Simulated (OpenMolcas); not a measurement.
# doublet [H2O3]+: levels of theory compared

Wanted: a comparison of 5 runs (UB3LYP/6-31G*, UBLYP/cc-pVTZ, UM06-2X/cc-pVTZ, UM06-L/cc-pVTZ, USVWN5/cc-pVTZ) of doublet [H2O3]+. 

The calculation is run with OpenMolcas 26.06.

## Step 1: The structure to begin with

[H2O3]+ has 5 atoms, charge +1, and is taken as a doublet. As SMILES of the parent species, `OOO`. The coordinates come from a PBE0-D4/def2-TZVP relaxation. This is one conformer, not always the lowest. That shape belongs to the parent species and isn't relaxed for this state.

Bond lengths: O1–O2 1.403 Å, O2–O3 1.403 Å, O1–H4 0.968 Å, O3–H5 0.968 Å. Angles: O1–O2–O3 108.0°, O2–O1–H4 102.8°, O2–O3–H5 102.8°.

## Step 2: The energy at UB3LYP/6-31G(d) (Cartesian functions) (run 1)

Contents of mol.xyz:

```xyz
5

O     -0.968320    -0.699970    -0.146130
O     -0.133650    -0.043580     0.770240
O      1.173090    -0.066850     0.261080
H     -1.310410     0.028200    -0.685190
H      1.239280     0.782200    -0.199990
```

Contents of calc.inp:

```
&gateway
baslib=$CurrDir
coord=mol.xyz
basis=6-31Gs
group=NoSym
&seward
gridinput
Grid=UltraFine
End of Grid
&scf
uhf
charge=1
spin=2
ksdft=B3LYP
thresholds=1e-10 1e-07 1e-07 1e-05
prorbitals=1 2
```

The basis set 6-31G* is read from a file made from the Basis Set Exchange's data (not shown).

Started as:

```sh
export MOLCAS_MEM=1860
pymolcas calc.inp > calc.log
```

The program printed:

```text
--- Start Module: gateway ---
[...]
--- Stop Module: gateway /rc=_RC_ALL_IS_WELL_ ---
--- Start Module: seward ---
[...]
      Basis functions           49
--- Stop Module: seward /rc=_RC_ALL_IS_WELL_ ---
--- Start Module: scf ---
[...]
       Convergence after  27 Iterations
[...]
::    Total KS-DFT energy                            -226.2520314145
[...]
      Total spin, S                                     0.5016928086
[...]
      Total electronic charge=   25.000000
      Total            charge=    1.000000
[...]
      Dipole Moment (debye):
      Origin of the operator (angstrom)=    0.0213   -0.2429    0.2653
                   X= -5.3361E-01               Y=  3.1889E+00               Z= -2.1493E+00           Total=  3.8825E+00
      Center of Charge (angstrom)
[...]
--- Stop Module: scf /rc=_RC_ALL_IS_WELL_ ---
[...]
```

Wall time 26 s (1 thread of Arm Neoverse V1, shared host); peak memory 0.38 GiB.

## Step 3: A single-point energy at UBLYP/cc-pVTZ (run 2)

Contents of calc.input:

```
&gateway
  baslib=$CurrDir
  coord
  5
  angstrom
  O       -0.968320      -0.699970      -0.146130
  O       -0.133650      -0.043580       0.770240
  O        1.173090      -0.066850       0.261080
  H       -1.310410       0.028200      -0.685190
  H        1.239280       0.782200      -0.199990
  basis=cc-pVTZ
  group=NoSym

&seward
  gridinput
  Grid=UltraFine
  End of Grid

&scf
  uhf
  charge=1
  spin=2
  ksdft=BLYP
  thresholds=1e-10 1e-07 1e-07 1e-05
  prorbitals=1 2
```

The basis set cc-pVTZ is read from a file made from the Basis Set Exchange's data (not shown).

Started as:

```sh
export MOLCAS_MEM=1860
pymolcas calc.input > calc.log
```

The program printed:

```text
--- Start Module: gateway ---
[...]
--- Stop Module: gateway /rc=_RC_ALL_IS_WELL_ ---
--- Start Module: seward ---
[...]
      Basis functions          118
--- Stop Module: seward /rc=_RC_ALL_IS_WELL_ ---
[...]
--- Start Module: scf ---
[...]
       Convergence after  27 Iterations
[...]
::    Total KS-DFT energy                            -226.3552462452
[...]
      Total spin, S                                     0.5010232186
[...]
      Total electronic charge=   25.000000
      Total            charge=    1.000000
[...]
      Dipole Moment (debye):
      Origin of the operator (angstrom)=    0.0213   -0.2429    0.2653
                   X= -4.6374E-01               Y=  2.8797E+00               Z= -2.0355E+00           Total=  3.5568E+00
      Center of Charge (angstrom)
[...]
--- Stop Module: scf /rc=_RC_ALL_IS_WELL_ ---
[...]
```

Wall time 1.7 min (1 thread of Arm Neoverse V1, shared host); peak memory 0.74 GiB.

Runs 3 to 4 aren't shown in full; the table further down has their settings and results.

## Step 4: A single-point energy at USVWN5/cc-pVTZ (run 5)

Contents of run.input:

```
&GATEWAY
 BasLib
 $CurrDir
 Coord
 5
 angstrom
 O       -0.968320      -0.699970      -0.146130
 O       -0.133650      -0.043580       0.770240
 O        1.173090      -0.066850       0.261080
 H       -1.310410       0.028200      -0.685190
 H        1.239280       0.782200      -0.199990
 Basis
 cc-pVTZ
 Group
 NoSym

&SEWARD
 GridInput
 Grid=UltraFine
 End of Grid

&SCF
 UHF
 Charge
 1
 Spin
 2
 KSDFT
 SVWN5
 Thresholds
 1e-10 1e-07 1e-07 1e-05
 PrOrbitals
 1 1
```

The basis set cc-pVTZ is read from a file made from the Basis Set Exchange's data (not shown).

Started as:

```sh
export MOLCAS_MEM=1860
pymolcas run.input > run.log
```

The program printed:

```text
--- Start Module: gateway ---
[...]
--- Stop Module: gateway /rc=_RC_ALL_IS_WELL_ ---
--- Start Module: seward ---
[...]
      Basis functions          118
--- Stop Module: seward /rc=_RC_ALL_IS_WELL_ ---
[...]
--- Start Module: scf ---
[...]
       Convergence after  35 Iterations
[...]
::    Total KS-DFT energy                            -224.7714012020
[...]
      Total spin, S                                     0.5008020900
[...]
      Total electronic charge=   25.000000
      Total            charge=    1.000000
[...]
      Dipole Moment (debye):
      Origin of the operator (angstrom)=    0.0213   -0.2429    0.2653
                   X= -4.6537E-01               Y=  2.9359E+00               Z= -2.1122E+00           Total=  3.6466E+00
      Center of Charge (angstrom)
[...]
--- Stop Module: scf /rc=_RC_ALL_IS_WELL_ ---
[...]
```

Run time: 84 s. Hardware: 1 thread of Arm Neoverse V1, shared host; peak memory 0.74 GiB.

## Step 5: Overview of the runs

```csv
run,level,Cartesian functions,energy (Eh),HOMO energy (eV),LUMO energy (eV),⟨S²⟩,wall time
1,UB3LYP/6-31G* (Cartesian functions),yes,-226.252031,-17.56,-14.88,0.753,26 s
2,UBLYP/cc-pVTZ,no,-226.355246,-15.91,-15.67,0.752,1.7 min
3,UM06-2X/cc-pVTZ,no,-226.254045,-19.94,-13.34,0.756,2.6 min
4,UM06-L/cc-pVTZ,no,-226.319935,-16.22,-15.52,0.754,2.3 min
5,USVWN5/cc-pVTZ,no,-224.771401,-16.13,-16.09,0.752,84 s
```

## Step 6: Results

| quantity | value |
| --- | --- |
| run 5: total energy | -224.77140 Eh |
| run 5: HOMO energy (highest over α and β) | -16.13 eV |
| run 5: LUMO energy (lowest over α and β) | -16.09 eV |
| run 5: ⟨S²⟩ | 0.752 |

Totals of different functionals can't be ranked against each other. All runs together took 8.4 min, the longest 2.6 min.
